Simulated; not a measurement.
The gradient vanishes at this geometry of PH3 (point group C3v).

```xyz
4

P      0.0000     0.4356     0.0000
H     -0.5950    -0.3387     1.0306
H     -0.5950    -0.3387    -1.0306
H      1.1900    -0.3387     0.0000
```
Charge 0, spin multiplicity 1.

Question: Is this stationary point a minimum or a saddle point for PBE0-D3(BJ)/def2-TZVP, restricted? Give the evidence from the Hessian.

Answer: Minimum. Harmonic wavenumbers (cm⁻¹): 1004, 1134, 1134, 2412, 2424, 2424. The finite-difference Hessian keeps the D3 coordination weights fixed.
